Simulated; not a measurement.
Input:
A basis named .json is the Basis Set Exchange file of that set.

Input:
```yaml
crystal:
  periodic: [false, false, false]
  atoms:
    - {symbol: C, position_ang: [-0.00000000, 0.00000000, -0.00000000]}
    - {symbol: Cl, position_ang: [1.03270813, 1.04102812, 1.00808710]}
    - {symbol: Cl, position_ang: [-1.00558480, -1.02967179, 1.04644180]}
    - {symbol: Cl, position_ang: [-1.04891159, 1.01361708, -1.01923016]}
    - {symbol: Cl, position_ang: [1.02178826, -1.02497341, -1.03529874]}
basis:
  gaussian:
    orbitals: aug-cc-pV_T+d_Z.json
    fitting: {mean_field: def2-universal-jkfit, correlation: aug-cc-pVTZ-RIFIT.json}
total_charge: -1
magnetization: {spin_polarized: true, initial_magnetization: 1}
correlation: {method: mp2, electrons: outside_noble_gas}
```

Which total energy does the run end on?

-1876.85605 Eh (RI-MP2/aug-cc-pV(T+d)Z). The basis has 266 functions.

This state (charge -1, doublet) is run at the relaxed geometry of the species with charge 0 and multiplicity 1.
